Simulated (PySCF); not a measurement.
Isomers of C4H3F. Method used: PBE0-D3(BJ)/def2-SVP geometry optimisation, gas phase in PySCF 2.14.0. Energies are electronic, without zero-point or thermal terms, for one conformer each. No frequencies were run at this level. Point groups hold within 0.08 Å.

**Question.** Rank from lowest to highest electronic energy at this level (kcal/mol).
A. `C1C(C=1)=CF`
B. `C=C1C=C1F`

**Answer.** B (0.0), A (2.2).

Neighbours under 2.5 kcal/mol apart (C=C1C=C1F and FC=C1C=C1) can change places with a better method, another conformer or zero-point energy.

```json
{"SMILES": "C=C1C=C1F", "E (Eh)": "-253.47122", "E rel (kcal/mol)": "0.0", "dipole (D)": "1.52", "point group": "Cs", "A, B, C (MHz)": "13502, 3899, 3025"}
{"SMILES": "FC=C1C=C1", "E (Eh)": "-253.46775", "E rel (kcal/mol)": "2.2", "dipole (D)": "3.04", "point group": "Cs", "A, B, C (MHz)": "20901, 3288, 2841"}
```

Cost: of two timed runs behind this (PBE0-D3(BJ)/def2-SVP geometry optimisation; inputs of 8 atoms), the shorter took 24 s of wall time and the longer 35 s, on one thread of Intel Xeon Platinum 8259CL (where recorded). Some hosts were shared with other jobs.
